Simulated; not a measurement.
Computed with an electronic-structure code on PBE0-D4/def2-TZVP structures; ΔE is electronic, products minus reactants. CCSD(T)/CBS is the MP2 limit (def2-TZVPP, def2-QZVPP) plus CCSD(T) − MP2 in def2-TZVPP, frozen cores. This one scheme is used for every species. Functionals use def2-TZVPP. B3LYP here is the variant with VWN-RPA as its local correlation; programs differ in this. HSE06 is defined as in plane-wave codes. One conformer a species, not always the lowest.

Consider the substitution at a C–C bond: `CCCCC(C)(C)C` + CH₃SH → `CCCCSC` + `CC(C)C`.

`CCCCC(C)(C)C`:

```xyz
26

C     2.606   -0.381    2.549
C     1.444    0.421    1.989
C     0.835   -0.204    0.743
C    -0.326    0.608    0.193
C    -1.018    0.071   -1.067
C    -0.036   -0.007   -2.234
C    -2.143    1.036   -1.433
C    -1.616   -1.310   -0.810
H     3.410   -0.475    1.814
H     2.291   -1.393    2.820
H     3.026    0.087    3.442
H     1.778    1.438    1.754
H     0.667    0.528    2.754
H     0.504   -1.221    0.984
H     1.617   -0.309   -0.018
H     0.027    1.625   -0.020
H    -1.084    0.713    0.980
H    -0.549   -0.316   -3.149
H     0.427    0.966   -2.423
H     0.761   -0.730   -2.045
H    -2.672    0.700   -2.329
H    -2.873    1.114   -0.622
H    -1.752    2.038   -1.629
H    -0.844   -2.054   -0.601
H    -2.304   -1.288    0.040
H    -2.177   -1.655   -1.684
```

CH₃SH:

```xyz
6

C     0.408    0.272    0.027
S    -1.195   -0.217   -0.648
H     0.325    0.587    1.066
H     0.740    1.123   -0.568
H     1.143   -0.526   -0.069
H    -1.422   -1.240    0.191
```

`CCCCSC`:

Z-matrix (Å, degrees):
```
C
C 1 1.518
H 1 1.094 2 111.4
H 1 1.092 2 111.5 3 120.3
H 1 1.094 2 111.1 3 -119.7
C 2 1.519 1 112.7 3 59.4
H 2 1.097 1 109.7 3 -62.3
H 2 1.094 1 110.1 3 -178.7
C 6 1.520 2 114.1 1 178.9
H 6 1.097 2 109.4 1 -60.0
H 6 1.096 2 109.6 1 55.5
S 9 1.807 6 115.7 2 -64.3
H 9 1.094 6 110.2 2 54.0
H 9 1.094 6 110.9 2 172.2
C 12 1.796 9 100.4 6 -70.0
H 15 1.090 12 106.8 9 -175.5
H 15 1.092 12 111.0 9 -57.3
H 15 1.091 12 112.1 9 65.9
```

`CC(C)C`:

Cartesian coordinates in Å:
```
C 1.425 -0.222 0.146
C -0.081 -0.170 0.358
C -0.810 -0.965 -0.716
C -0.576 1.268 0.400
H 1.957 0.322 0.931
H 1.792 -1.252 0.142
H 1.695 0.230 -0.814
H -0.302 -0.632 1.329
H -0.619 -0.540 -1.707
H -1.891 -0.956 -0.554
H -0.481 -2.008 -0.733
H -1.653 1.315 0.581
H -0.377 1.772 -0.551
H -0.077 1.839 1.188
```

| level | ΔE (kJ/mol) | difference from CCSD(T)/CBS |
| --- | --- | --- |
| revPBE-D4 | -1.9 | -7.9 |
| BLYP-D4 | -4.2 | -10.2 |
| B97M-V | 3.5 | -2.5 |
| PBE0-D4 | -0.9 | -6.9 |
| B3LYP-D4 | -2.1 | -8.1 |
| ωB97X-V | 3.4 | -2.6 |
| B2PLYP | -1.9 | -7.9 |
| BLYP | -12.0 | -18.0 |
| PBE0 | -4.5 | -10.5 |
| HSE06 | -4.8 | -10.8 |
| LC-ωPBE | -0.5 | -6.5 |
| CCSD/def2-SVP | 13.6 | 7.6 |
| MP2/def2-TZVPP | 8.1 | 2.1 |
| SCS-MP2/def2-QZVPP | 4.4 | -1.6 |
| HF/CBS(def2) | -3.5 | -9.5 |
| MP2/CBS(def2) | 5.1 | -0.9 |
| CCSD(T)/CBS | 6.0 | 0 |

Largest T1 diagnostic among the species: 0.009.

Leaving LDA and LC-ωPBE aside and taking each functional with its dispersion term where it has one, the values, not all of them listed here, spread over 8.8 kJ/mol, from BLYP-D4 to ωB97M-V. LDA lies +12.8 kJ/mol from PBE without D4. The D4 term adds +5.7 kJ/mol with B3LYP and +3.7 kJ/mol with PBE0; it sums over pairs of atoms, weighted by their polarisabilities, and B3LYP, whose exchange is more repulsive, gets the larger term. In def2-TZVPP, CCSD(T) changes the Hartree–Fock value by +12.6 kJ/mol (the triples alone add +0.5 kJ/mol) and MP2 changes it by +11.8 kJ/mol.

CCSD(T)/CBS has its own doubt, a few kJ/mol and more with outer-core shells, so smaller differences from it don't rank the levels.

Wall-clock times of runs on species here (6 to 26 atoms): LC-wPBE/def2-TZVPP single point (3 runs), 0.4 to 2.7 s each on 2 to 4 threads, plus one NVIDIA H100 GPU for one of the runs; PBE0-D4/def2-TZVPP single point (4 runs), 0.35 to 2.9 s each on 2 to 6 threads, plus one NVIDIA H100 GPU for 2 of the runs; B3LYP-D4/def2-TZVPP single point (4 runs), 0.5 to 4.7 s each on 2 to 6 threads, plus one NVIDIA H100 GPU for 2 of the runs; B97M-V/def2-TZVPP single point (4 runs), 0.9 to 3.7 s each on 2 to 6 threads, plus one NVIDIA H100 GPU for 2 of the runs; PBE0-D4/def2-TZVP relaxation (4 runs), 2.7 to 18 s each on 2 to 6 threads, plus one NVIDIA H100 GPU for 2 of the runs; PBE0-D4/def2-TZVP vibrational analysis (2 runs), 7.5 to 83 s each on 4 threads. They ran on AMD EPYC 7R13 or Intel Xeon 6975P-C (where recorded). Some hosts and some GPUs were shared, so the times are rough. The program was a development build.
